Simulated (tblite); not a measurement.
# A workflow on BSiH4Cl (SMILES [SiH3]BCl)

Wanted: energy and forces (GFN2-xTB), then energy and gradient (GFN2-xTB), then energy and gradient (GFN2-xTB) of BSiH4Cl. The setting varied is the electronic temperature. 

The calculation is run with tblite 0.8.0.

6 further runs of the same task are left out: 6 set aside as unsound or not needed.

## Step 1: Starting point

BSiH4Cl has 7 atoms, charge 0, and is taken as a singlet. As SMILES, `[SiH3]BCl`. Geometry: relaxed at GFN2-xTB.

Bond lengths: Si1–B2 1.978 Å, B2–Cl3 1.696 Å, Si1–H4 1.470 Å, Si1–H5 1.469 Å, Si1–H6 1.468 Å, B2–H7 1.178 Å. Angles: Si1–B2–Cl3 120.2°, Si1–B2–H7 124.2°, Cl3–B2–H7 115.5°, B2–Si1–H4 112.4°, B2–Si1–H5 112.6°, B2–Si1–H6 113.6°, H4–Si1–H5 105.8°, H4–Si1–H6 105.8°, H5–Si1–H6 105.9°.

## Step 2: Energy and gradient at GFN2-xTB (electronic temperature 50 K) (run 1)

The input, script.py:

```python
# GFN2-xTB energy and gradient
import json
import numpy as np
from tblite.interface import Calculator

symbols = ["Si", "B", "Cl", "H", "H", "H", "H"]
numbers = np.array([14, 5, 17, 1, 1, 1, 1])
positions = np.array([  # bohr
    [-1.158723, 0.900568, -0.514705],
    [1.626506, -1.079374, 1.001177],
    [2.940244, -3.515363, -0.614388],
    [-3.398824, -0.653316, -1.043752],
    [-0.450152, 2.058195, -2.936748],
    [-2.043342, 2.982007, 1.090334],
    [2.484272, -0.692698, 3.018082],
])

tb = Calculator("GFN2-xTB", numbers, positions, charge=0, uhf=0)
tb.set("temperature", 50 * 3.166811563e-6)  # kB T in hartree
result = tb.singlepoint()

print(f"total energy: {result.get('energy') * 27.211386:.8f} eV")
eps = np.atleast_2d(result.get("orbital-energies")) * 27.211386
occ = np.atleast_2d(result.get("orbital-occupations"))
filled = occ.sum(axis=0) if eps.shape[0] == 1 else occ[0]
homo = np.nonzero(filled > 0.5)[0].max()
print(f"HOMO {eps[0, homo]:.4f} eV")
if homo + 1 < eps.shape[1]:
    print(f"LUMO {eps[0, homo + 1]:.4f} eV, gap {eps[0, homo + 1] - eps[0, homo]:.4f} eV")
mu = result.get("dipole") * 2.541746
print(f"dipole: {np.linalg.norm(mu):.4f} D, components " + " ".join(f"{c:.4f}" for c in mu))
q = result.get("charges")
g = result.get("gradient")
print("atom     charge      dE/dx        dE/dy        dE/dz   (Eh/bohr)")
for i, s in enumerate(symbols):
    print(f"{s:<2}{i + 1:<3} {q[i]:9.4f} {g[i, 0]:12.7f} {g[i, 1]:12.7f} {g[i, 2]:12.7f}")
print(f"gradient norm {np.linalg.norm(g):.6f} Eh/bohr")
out = {k: np.asarray(result.get(k)).tolist() for k in ("energy", "gradient", "charges", "dipole", "orbital-energies", "orbital-occupations")}
out.update(symbols=symbols, positions=(positions * 0.529177210903).tolist())
json.dump(out, open("results.json", "w"))
```

Launch:

```
$ python script.py
```

Standard output:

```text
------------------------------------------------------------
  cycle        total energy    energy error   density error
------------------------------------------------------------
      1     -9.468906256777  -9.5222983E+00   3.0606032E-01
      2     -9.551297294507  -8.2391038E-02   1.8777202E-01
      3     -9.544922012430   6.3752821E-03   7.8711801E-02
      4     -9.552831602250  -7.9095898E-03   6.6858248E-02
      5     -9.558236841932  -5.4052397E-03   4.3974224E-02
      6     -9.560634751849  -2.3979099E-03   4.0616675E-03
      7     -9.560411133233   2.2361862E-04   1.1000121E-02
      8     -9.560690286646  -2.7915341E-04   8.2054218E-04
      9     -9.560690435177  -1.4853110E-07   5.4690985E-04
     10     -9.560691412304  -9.7712715E-07   2.6768394E-04
     11     -9.560691103007   3.0929672E-07   3.0277014E-04
     12     -9.560691561169  -4.5816175E-07   5.0966356E-05
     13     -9.560691564605  -3.4365026E-09   2.4286183E-05
     14     -9.560691565818  -1.2120971E-09   1.7699248E-05
------------------------------------------------------------

 total:                                   0.005 sec
total energy: -260.15966862 eV
HOMO -10.4030 eV
LUMO -7.7671 eV, gap 2.6359 eV
dipole: 0.7928 D, components 0.3666 0.0611 0.7003
atom     charge      dE/dx        dE/dy        dE/dz   (Eh/bohr)
Si1      0.3784   -0.0000004    0.0001560    0.0000809
B 2      0.2441    0.0000552   -0.0001111   -0.0000107
Cl3     -0.2096   -0.0000469    0.0000646    0.0000202
H 4     -0.1033   -0.0000575   -0.0000544   -0.0000021
H 5     -0.1033    0.0000215    0.0000119    0.0000004
H 6     -0.1135    0.0000353   -0.0001007   -0.0000802
H 7     -0.0928   -0.0000072    0.0000337   -0.0000084
gradient norm 0.000281 Eh/bohr
```

Wall time 0.2 s (1 thread of Intel Xeon Platinum 8259CL at 2.50GHz (Skylake/Cascade Lake), shared host).

## Step 3: Energy and forces at GFN2-xTB (run 2)

The input, script.py:

```python
"""GFN2-xTB energy and gradient"""
import json
import numpy as np
from tblite.interface import Calculator

symbols = ["Si", "B", "Cl", "H", "H", "H", "H"]
numbers = np.array([14, 5, 17, 1, 1, 1, 1])
positions = np.array([  # bohr
    [-1.158723, 0.900568, -0.514705],
    [1.626506, -1.079374, 1.001177],
    [2.940244, -3.515363, -0.614388],
    [-3.398824, -0.653316, -1.043752],
    [-0.450152, 2.058195, -2.936748],
    [-2.043342, 2.982007, 1.090334],
    [2.484272, -0.692698, 3.018082],
])

xtb = Calculator("GFN2-xTB", numbers, positions, charge=0, uhf=0)
xtb.set("temperature", 300 * 3.166811563e-6)
res = xtb.singlepoint()

print(f"Energy: {res.get('energy') * 2625.4996:.8f} kJ/mol")
eps = np.atleast_2d(res.get("orbital-energies")) * 27.211386
occ = np.atleast_2d(res.get("orbital-occupations"))
filled = occ.sum(axis=0) if eps.shape[0] == 1 else occ[0]
homo = np.nonzero(filled > 0.5)[0].max()
print("  MO   occupation   energy/eV")
for i in range(max(0, homo - 4), min(eps.shape[1], homo + 5)):
    print(f"{i + 1:4d} {filled[i]:10.4f} {eps[0, i]:12.4f}")
mu = res.get("dipole") * 2.541746
print(f"dipole: {np.linalg.norm(mu):.4f} D, components " + " ".join(f"{c:.4f}" for c in mu))
q = res.get("charges")
g = res.get("gradient")
print("atom     charge      dE/dx        dE/dy        dE/dz   (Eh/bohr)")
for i, s in enumerate(symbols):
    print(f"{s:<2}{i + 1:<3} {q[i]:9.4f} {g[i, 0]:12.7f} {g[i, 1]:12.7f} {g[i, 2]:12.7f}")
print(f"gradient norm {np.linalg.norm(g):.6f} Eh/bohr")
out = {k: np.asarray(res.get(k)).tolist() for k in ("energy", "gradient", "charges", "dipole", "orbital-energies", "orbital-occupations")}
out.update(symbols=symbols, positions=(positions * 0.529177210903).tolist())
json.dump(out, open("results.json", "w"))
```

Launch:

```
$ python script.py
```

Standard output:

```text
------------------------------------------------------------
  cycle        total energy    energy error   density error
------------------------------------------------------------
      1     -9.468906256777  -9.5222983E+00   3.0606032E-01
      2     -9.551297294507  -8.2391038E-02   1.8777202E-01
      3     -9.544922012430   6.3752821E-03   7.8711801E-02
      4     -9.552831602250  -7.9095898E-03   6.6858248E-02
      5     -9.558236841932  -5.4052397E-03   4.3974224E-02
      6     -9.560634751849  -2.3979099E-03   4.0616675E-03
      7     -9.560411133233   2.2361862E-04   1.1000121E-02
      8     -9.560690286646  -2.7915341E-04   8.2054218E-04
      9     -9.560690435177  -1.4853110E-07   5.4690985E-04
     10     -9.560691412304  -9.7712715E-07   2.6768394E-04
     11     -9.560691103007   3.0929672E-07   3.0277014E-04
     12     -9.560691561169  -4.5816175E-07   5.0966356E-05
     13     -9.560691564605  -3.4365026E-09   2.4286183E-05
     14     -9.560691565818  -1.2120971E-09   1.7699248E-05
------------------------------------------------------------

 total:                                   0.013 sec
Energy: -25101.59188178 kJ/mol
  MO   occupation   energy/eV
   5     2.0000     -12.4224
   6     2.0000     -12.1100
   7     2.0000     -11.6520
   8     2.0000     -11.6010
   9     2.0000     -10.4030
  10     0.0000      -7.7671
  11     0.0000      -4.9970
  12     0.0000      -4.5289
  13     0.0000      -4.2887
dipole: 0.7928 D, components 0.3666 0.0611 0.7003
atom     charge      dE/dx        dE/dy        dE/dz   (Eh/bohr)
Si1      0.3784   -0.0000004    0.0001560    0.0000809
B 2      0.2441    0.0000552   -0.0001111   -0.0000107
Cl3     -0.2096   -0.0000469    0.0000646    0.0000202
H 4     -0.1033   -0.0000575   -0.0000544   -0.0000021
H 5     -0.1033    0.0000215    0.0000119    0.0000004
H 6     -0.1135    0.0000353   -0.0001007   -0.0000802
H 7     -0.0928   -0.0000072    0.0000337   -0.0000084
gradient norm 0.000281 Eh/bohr
```

Run time: 0.2 s. Hardware: 1 thread of Intel Xeon Platinum 8259CL at 2.50GHz (Skylake/Cascade Lake), shared host.

## Step 4: Energy and gradient at GFN2-xTB (electronic temperature 1000 K) (run 3)

The input, run.py:

```python
# GFN2-xTB energy and gradient
import json
import numpy as np
from tblite.interface import Calculator

symbols = ["Si", "B", "Cl", "H", "H", "H", "H"]
numbers = np.array([14, 5, 17, 1, 1, 1, 1])
positions = np.array([  # bohr
    [-1.158723, 0.900568, -0.514705],
    [1.626506, -1.079374, 1.001177],
    [2.940244, -3.515363, -0.614388],
    [-3.398824, -0.653316, -1.043752],
    [-0.450152, 2.058195, -2.936748],
    [-2.043342, 2.982007, 1.090334],
    [2.484272, -0.692698, 3.018082],
])

calculator = Calculator("GFN2-xTB", numbers, positions, charge=0, uhf=0)
calculator.set("temperature", 1000 * 3.166811563e-6)  # kB T in hartree
res = calculator.singlepoint()

print(f"Total energy: {res.get('energy'):.8f} Eh")
eps = np.atleast_2d(res.get("orbital-energies")) * 27.211386
occ = np.atleast_2d(res.get("orbital-occupations"))
filled = occ.sum(axis=0) if eps.shape[0] == 1 else occ[0]
homo = np.nonzero(filled > 0.5)[0].max()
print(f"HOMO {eps[0, homo]:.4f} eV")
if homo + 1 < eps.shape[1]:
    print(f"LUMO {eps[0, homo + 1]:.4f} eV, gap {eps[0, homo + 1] - eps[0, homo]:.4f} eV")
mu = res.get("dipole") * 2.541746
print(f"Dipole moment: {np.linalg.norm(mu):.4f} D, components " + " ".join(f"{c:.4f}" for c in mu))
q = res.get("charges")
g = res.get("gradient")
print("atom     charge      dE/dx        dE/dy        dE/dz   (Eh/bohr)")
for i, s in enumerate(symbols):
    print(f"{s:<2}{i + 1:<3} {q[i]:9.4f} {g[i, 0]:12.7f} {g[i, 1]:12.7f} {g[i, 2]:12.7f}")
print(f"gradient norm {np.linalg.norm(g):.6f} Eh/bohr")
out = {k: np.asarray(res.get(k)).tolist() for k in ("energy", "gradient", "charges", "dipole", "orbital-energies", "orbital-occupations")}
out.update(symbols=symbols, positions=(positions * 0.529177210903).tolist())
json.dump(out, open("results.json", "w"))
```

Launch:

```
$ python run.py
```

Standard output:

```text
------------------------------------------------------------
  cycle        total energy    energy error   density error
------------------------------------------------------------
      1     -9.468906264756  -9.5222983E+00   3.0606030E-01
      2     -9.551297116245  -8.2390851E-02   1.8777170E-01
      3     -9.544921621504   6.3754947E-03   7.8712409E-02
      4     -9.552831549724  -7.9099282E-03   6.6858465E-02
      5     -9.558236836730  -5.4052870E-03   4.3974273E-02
      6     -9.560634752280  -2.3979155E-03   4.0616840E-03
      7     -9.560411135145   2.2361713E-04   1.1000167E-02
      8     -9.560690289548  -2.7915440E-04   8.2054987E-04
      9     -9.560690437716  -1.4816834E-07   5.4697998E-04
     10     -9.560691415196  -9.7747997E-07   2.6767088E-04
     11     -9.560691105817   3.0937967E-07   3.0279947E-04
     12     -9.560691564052  -4.5823480E-07   5.0975608E-05
     13     -9.560691567491  -3.4393803E-09   2.4288069E-05
     14     -9.560691568703  -1.2122587E-09   1.7700330E-05
------------------------------------------------------------

 total:                                   0.006 sec
Total energy: -9.56069157 Eh
HOMO -10.4030 eV
LUMO -7.7671 eV, gap 2.6359 eV
Dipole moment: 0.7928 D, components 0.3666 0.0611 0.7003
atom     charge      dE/dx        dE/dy        dE/dz   (Eh/bohr)
Si1      0.3784   -0.0000004    0.0001560    0.0000809
B 2      0.2441    0.0000552   -0.0001111   -0.0000108
Cl3     -0.2096   -0.0000469    0.0000646    0.0000202
H 4     -0.1033   -0.0000575   -0.0000543   -0.0000021
H 5     -0.1033    0.0000215    0.0000119    0.0000004
H 6     -0.1135    0.0000353   -0.0001007   -0.0000802
H 7     -0.0928   -0.0000072    0.0000337   -0.0000084
gradient norm 0.000281 Eh/bohr
```

It took 0.2 s on 1 thread of Intel Xeon Platinum 8259CL at 2.50GHz (Skylake/Cascade Lake), shared host.

## Step 5: Results

| quantity | value |
| --- | --- |
| run 1, GFN2-xTB: total energy | -9.56069 Eh |
| run 1, GFN2-xTB: dipole moment | 0.79 D |
| run 1, GFN2-xTB: HOMO energy | -10.40 eV |
| run 1, GFN2-xTB: LUMO energy | -7.77 eV |
| run 1, GFN2-xTB: HOMO–LUMO gap | 2.64 eV |
| run 1, GFN2-xTB: largest force on an atom | 0.009 eV/Å |

**Reading.** Mulliken charges (run 1, GFN2-xTB) run from -0.21 on Cl3 to +0.38 on Si1.
